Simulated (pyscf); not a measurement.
5 gas-phase steps of one pattern: four-centre exchange on the singlet surface, B–C + H–N or C–Ga + H–N or C–In + H–N broken and B–N + C–H or C–H + Ga–N or C–H + In–N formed. Optimised with ωB97X-D3(BJ)/def2-SVP in PySCF. Electronic energies in kJ/mol, between the relaxed ends of the descent from the saddle (adducts or complexes of the species named), with the reactant end as zero; ΔE‡ and ΔE at ωB97X-D3(BJ)/def2-TZVP. Rows were drawn at random from the steps of this pattern with a verified saddle, stable references and a bound adduct at one end at least.

| row | step | ΔE | ΔE‡ |
|---|---|---|---|
| 1 | H₃C–B(CH₃)–CH₃ + NH₃ → CH₄ + H₃C–B(CH₃)–NH₂ | -73.2 | 161.9 |
| 2 | H₃Si–NH–SiH₃ + H₃C–Ga(CH₃)–CH₃ → H₃C–Ga(CH₃)–N(SiH₃)–SiH₃ + CH₄ | -48.9 | 111.9 |
| 3 | H₃C–GaH₂ + NH₃ -> CH₄ + H₂N–GaH₂ | +18.5 | 163.1 |
| 4 | H₃C–InH–CH₃ + NH₃ -> CH₄ + H₃C–InH–NH₂ | +20.7 | 153.9 |
| 5 | H₃C–InH₂ + NH₃ → CH₄ + H₂N–InH₂ | +27.9 | ? |

**Question.** From a straight line through the complete rows, estimate the missing barrier and say how far the line can be trusted.

**Answer.** Over the 4 complete rows the means are -20.7 (ΔE) and 147.7 (ΔE‡); least squares gives b = 0.17 and a = 151.2 kJ/mol, with residuals of 19.8 kJ/mol (root mean square; largest 31.0, row 2). For row 5: 151.2 + 0.17 × (+27.9) = 155.9 kJ/mol, an extrapolation. The computed barrier is 159.6 kJ/mol, 3.7 over the line. The scatter is large against the spread of the barriers, so the line says little here. Each barrier is that of the saddle found. Elements up to Kr have no core potential and no relativistic terms here. Elements past Kr carry the def2 core potentials, without spin-orbit coupling.
